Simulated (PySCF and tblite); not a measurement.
Molecule: C4H7FO, numbered as in [F:1][C@@H:2]1[CH2:3][CH2:4][O:5][CH2:6]1; H named by carrier, a and b as here (phase angle P 216°, Å):

```
F1       1.212    1.149    1.333
C2       0.804    0.721    0.088
C3      -0.718    0.823   -0.044
C4      -1.196   -0.642   -0.009
O5      -0.085   -1.436    0.356
C6       1.078   -0.778   -0.078
H2       1.354    1.337   -0.630
H3a     -1.113    1.394    0.794
H3b     -1.003    1.316   -0.971
H4a     -1.563   -0.948   -0.999
H4b     -1.978   -0.821    0.729
H6a      1.287   -0.998   -1.135
H6b      1.910   -1.116    0.541
```

The ring 2–3–4–5–6 is held at Altona–Sundaralingam phase angles P (ν_j = ν_max cos(P + 144°(j − 2)), ν_j about the bond from ring atom j to j + 1, counted from 0) and the rest relaxed at GFN2-xTB. Energies: PBE0/pcSseg-1 + D3(BJ), IEF-PCM chloroform. Couplings: B3LYP/6-31G* with H pcJ-1 F pcJ-1, gas phase, for ¹H, ¹⁹F. Programs: tblite and PySCF.

One held structure gave ³J(F1,H6a) = 39.0, ³J(F1,H3b) = 35.2, ³J(F1,H6b) = 28.2, ³J(F1,H3a) = 21.0, ³J(H3a,H4a) = 0.7, ³J(H3b,H4b) = 11.4, ³J(H2,H6b) = -0.3, ³J(H2,H3a) = 0.0 Hz. Computed couplings to fluorine can be off by tens of per cent at such levels.

(1) At which phase angle P was it held?
A. 0°
B. 216°
C. 72°
D. 288°
E. 144°

Answers

(1) D. It lies 0.55 kcal/mol above the lowest point.

Timing: the run behind this (13 atoms in its input) needed 3 min on one thread of Arm Neoverse V1, with a peak memory of 0.81 GiB. The host was shared with other jobs, which can slow a run.
